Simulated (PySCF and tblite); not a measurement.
Results of a calculation; reference values are marked as such.
C5H8, numbered as in [CH2:1]=[CH:2]/[CH:3]=[CH:4]/[CH3:5].

Conformers came from 90 starts (ETKDG and KDG, MMFF94s, GFN2-xTB); geometries are PBE0-D3(BJ)/def2-SVP. Energies: B3LYP-D3(BJ)/def2-TZVP, with GFN2-xTB thermal terms (modes under about 100 cm⁻¹ blended into free rotors). Symmetry numbers and mirror images are counted. Conformers within 3 kcal/mol (GFN2-xTB free energy) were kept, 8 at most. Codes: tblite and PySCF.

Torsions listed: C1–C2–C3–C4. Of a mirror pair one member is shown.

| conformer | shape | symmetry | dipole D |
| --- | --- | --- | --- |
| 1 | 180° | Cs | 0.69 |
| 2 | 29° | C1 (pair) | 0.56 |

(1) Which of these conformers is the most populated at 298.15 K, and with what share?

(2) Give the DFT energies and free energies relative to the lowest, and all weights.

(3) How does its share change from 200 K to 400 K?

## Answers

(1) Conformer 1, about 99 %.

(2) 
| conformer | shape | E(DFT) kcal/mol | G(298.15 K) kcal/mol | weight % |
| --- | --- | --- | --- | --- |
| 1 | 180° | 0.00 | 0.00 | 99.2 |
| 2 | 29° | 3.49 | 2.87 | 0.8 |

(3) From 100 % to 97 %; the mixing entropy goes from 0.01 to 0.33 cal/(mol K).

The calculation behind this (13 atoms in its input) took 3 min of wall time on one thread of Arm Neoverse V2. The host was shared with other jobs.
